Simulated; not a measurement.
# One shape, several levels: doublet [S2F2]−

Wanted: a comparison of 6 runs (UB3LYP/6-31G*, U-r2SCAN0/def2-SVPD, U-revPBE/def2-SVPD, UHSE06/def2-SVPD, UCCSD/def2-SVPD, UCCSD(T)/def2-SVPD) of doublet [S2F2]−. 

The calculation is run with an electronic-structure code.

33 further runs of the same task are left out: 33 set aside as unsound or not needed.

**1. The structure to begin with**

[S2F2]−: 4 atoms, total charge -1, spin state doublet. SMILES of the parent species: `FS(F)=S`. The shape is that of a PBE0-D4/def2-TZVP optimisation. That shape belongs to the parent species and isn't relaxed for this state.

Bond lengths: F1–S2 1.606 Å, S2–F3 1.606 Å, S2–S4 1.859 Å. Angles: F1–S2–F3 92.0°, F1–S2–S4 107.9°, F3–S2–S4 107.9°.

**2. The energy at UB3LYP/6-31G(d) (Cartesian functions) (run 1)**

run.yaml reads:

```yaml
crystal:
  periodic: [false, false, false]
  atoms:
    - {symbol: F, position_ang: [0.734930, 0.336790, 1.199050]}
    - {symbol: S, position_ang: [-0.480890, -0.090070, 0.240730]}
    - {symbol: F, position_ang: [0.313460, -1.382440, -0.286190]}
    - {symbol: S, position_ang: [-0.567510, 1.135710, -1.153590]}
basis:
  gaussian: {orbitals: "6-31G*"}
hamiltonian: {xc: {name: B3LYP}}
magnetization: {spin_polarized: true, initial_magnetization: 1}
total_charge: -1
accuracy: high
output: {orbitals: {seedname: orbitals}}
```

Started as:

```
$ dft run run.yaml --threads 1 --pin off --max-ram 3480MiB --events-out events.jsonl --progress --plain --runs-dir runs
```

Standard output:

```text
Warning: RAYON_NUM_THREADS=1 ignored (pool sized by the plan → 1); use --threads N
Functional definition: B3LYP
  name "B3LYP"
  parameter a0 = 0.2
  parameter ax = 0.72
  parameter ac = 0.81
  exchange = (1 - a0 - ax)*slater_x + ax*b88_x + a0*exact_x
  correlation = (1 - ac)*vwn_rpa_c + ac*lyp_c
1325 factors; integrals over basis functions are off by at most 2.9e-9 eV
mean field evaluation 1: about -27098.5296 eV, gradient 2.5e1 eV
mean field evaluation 2: about -27086.9928 eV, gradient 5.3e1 eV
mean field evaluation 4: about -27101.8846 eV, gradient 2.9e0 eV
mean field evaluation 8: about -27102.0896 eV, gradient 1.1e-1 eV
mean field evaluation 16: about -27102.0896 eV, gradient 2.7e-4 eV
mean field -27102.08963350 eV, -995.9834235748 hartree, gradient 3.0e-8 eV, S^2 0.752570; 0 other end points of the search recorded, 0 dependent functions left out
reference -27102.08966214 eV, -995.9834246273 hartree; 26, 25 occupied and 42, 43 virtual orbitals, 1325 factors
Total energy: -27102.08966214 eV, -995.9834246273 hartree
```

It took 7.2 s on 1 thread of Arm Neoverse V2, shared host; peak memory 0.28 GiB.

**3. A single-point energy at U-r2SCAN0/def2-SVPD (run 2)**

run.yaml reads:

```yaml
basis:
  gaussian:
    orbitals: def2-SVPD
crystal:
  periodic: [false, false, false]
  atoms:
    - symbol: F
      position_ang: [0.734930, 0.336790, 1.199050]
    - symbol: S
      position_ang: [-0.480890, -0.090070, 0.240730]
    - symbol: F
      position_ang: [0.313460, -1.382440, -0.286190]
    - symbol: S
      position_ang: [-0.567510, 1.135710, -1.153590]
total_charge: -1
magnetization:
  spin_polarized: true
  initial_magnetization: 1
hamiltonian:
  xc: {name: r2SCAN0}
accuracy: high
output:
  orbitals: {seedname: orbitals}
```

Started as:

```
$ dft run run.yaml --threads 1 --pin off --max-ram 3480MiB --events-out events.jsonl --progress --plain --runs-dir runs
```

Standard output:

```text
Warning: RAYON_NUM_THREADS=1 ignored (pool sized by the plan → 1); use --threads N
Functional definition: r2SCAN0
  name "r2SCAN0"
  parameter a = 0.25
  parameter k0 = 0.174
  parameter k1 = 0.065
  parameter a1 = 4.9479
  exchange = (1 - a)*r2scan_x(k0 = k0, k1 = k1, a1 = a1) + a*exact_x
  correlation = r2scan_c
1886 factors; integrals over basis functions are off by at most 3.1e-9 eV
mean field evaluation 1: about -27083.8406 eV, gradient 2.7e1 eV
mean field evaluation 2: about -27073.0853 eV, gradient 5.3e1 eV
mean field evaluation 4: about -27087.8033 eV, gradient 2.8e0 eV
mean field evaluation 8: about -27088.1271 eV, gradient 1.5e-1 eV
mean field evaluation 16: about -27088.1274 eV, gradient 2.0e-3 eV
mean field evaluation 32: about -27087.2435 eV, gradient 5.5e0 eV
mean field -27088.12738528 eV, -995.4703204169 hartree, gradient 7.5e-8 eV, S^2 0.757467; 2 other end points of the search recorded, 0 dependent functions left out
reference -27088.12739626 eV, -995.4703208202 hartree; 26, 25 occupied and 74, 75 virtual orbitals, 1886 factors
Total energy: -27088.12739626 eV, -995.4703208202 hartree
```

Run time: 29 s. Hardware: 1 thread of Arm Neoverse V2, shared host; peak memory 0.58 GiB.

Runs 3 to 4 aren't shown in full; the table further down has their settings and results.

**4. The energy at UCCSD/def2-SVPD (run 5)**

in.yaml reads:

```yaml
crystal:
  periodic: [false, false, false]
  atoms:
    - {symbol: F, position_ang: [0.734930, 0.336790, 1.199050]}
    - {symbol: S, position_ang: [-0.480890, -0.090070, 0.240730]}
    - {symbol: F, position_ang: [0.313460, -1.382440, -0.286190]}
    - {symbol: S, position_ang: [-0.567510, 1.135710, -1.153590]}
basis:
  gaussian:
    orbitals: def2-SVPD
total_charge: -1
accuracy: high
correlation:
  method: ccsd
  frozen_orbitals: {F: 1, S: 5}
scf:
  omitted_lower_state_checks: [cluster_reference, increment]
magnetization:
  spin_polarized: true
  initial_magnetization: 1
```

Started as:

```
$ dft run in.yaml --threads 1 --pin off --max-ram 3480MiB --events-out events.jsonl --progress --plain --runs-dir runs
```

Standard output:

```text
Warning: RAYON_NUM_THREADS=1 ignored (pool sized by the plan → 1); use --threads N
[... 13 lines left out ...]
12 core orbitals not correlated: weight in the atoms' cores, before any rotation towards them, 1.000 or more for the frozen orbitals, at most 0.000 for the correlated occupied ones
[... 29 lines left out ...]
Total energy: -27052.42016480 eV, -994.1581042673 hartree
Checks for a lower state left out: cluster_reference, increment
```

Wall time 68 s (1 thread of Arm Neoverse V2, shared host); peak memory 1.3 GiB.

**5. A single-point energy at UCCSD(T)/def2-SVPD (run 6)**

run.yaml reads:

```yaml
crystal:
  periodic: [false, false, false]
  atoms:
    - {symbol: F, position_ang: [0.734930, 0.336790, 1.199050]}
    - {symbol: S, position_ang: [-0.480890, -0.090070, 0.240730]}
    - {symbol: F, position_ang: [0.313460, -1.382440, -0.286190]}
    - {symbol: S, position_ang: [-0.567510, 1.135710, -1.153590]}
basis:
  gaussian:
    orbitals: def2-SVPD
total_charge: -1
magnetization:
  spin_polarized: true
  initial_magnetization: 1
correlation:
  method: ccsd_t
  frozen_orbitals: {F: 1, S: 5}
accuracy: high
scf:
  omitted_lower_state_checks: [cluster_reference, increment]
```

Started as:

```
$ dft run run.yaml --threads 1 --pin off --max-ram 3480MiB --events-out events.jsonl --progress --plain --runs-dir runs
```

Standard output:

```text
Warning: RAYON_NUM_THREADS=1 ignored (pool sized by the plan → 1); use --threads N
[... 13 lines left out ...]
12 core orbitals not correlated: weight in the atoms' cores, before any rotation towards them, 1.000 or more for the frozen orbitals, at most 0.000 for the correlated occupied ones
[... 30 lines left out ...]
Total energy: -27053.07190715 eV, -994.1820553572 hartree
Checks for a lower state left out: cluster_reference, increment
```

It took 99 s on 1 thread of Arm Neoverse V2, shared host; peak memory 1.3 GiB.

**6. All runs side by side**

```csv
run,level,Cartesian functions,frozen core orbitals,energy (Eh),HOMO energy (eV),LUMO energy (eV),⟨S²⟩,wall time
1,UB3LYP/6-31G* (Cartesian functions),yes,–,-995.983425,3.08,5.85,0.753,7.2 s
2,U-r2SCAN0/def2-SVPD,no,–,-995.470321,1.67,4.50,0.757,29 s
3,U-revPBE/def2-SVPD,no,–,-995.440667,2.83,3.66,0.752,13 s
4,UHSE06/def2-SVPD,no,–,-995.160510,2.20,3.88,0.754,14 s
5,UCCSD/def2-SVPD,no,12,-994.158104,–,–,0.769,68 s
6,UCCSD(T)/def2-SVPD,no,12,-994.182055,–,–,0.769,99 s
```

**7. What came out**

| quantity | value |
| --- | --- |
| run 6: total energy | -994.18206 Eh |
| run 6: correlation energy (12 core orbitals frozen) | -730.3 mEh |
| run 6: (T) correction | -23.95 mEh |
| run 6: ⟨S²⟩ of the reference determinant | 0.769 |
| run 6: T1 diagnostic | 0.021 |

Totals of different functionals can't be ranked against each other. In runs 1, 2, 3, 4 the HOMO lies above zero, so the outermost electron may be held by the basis alone. All runs together took 3.8 min, the longest 99 s.
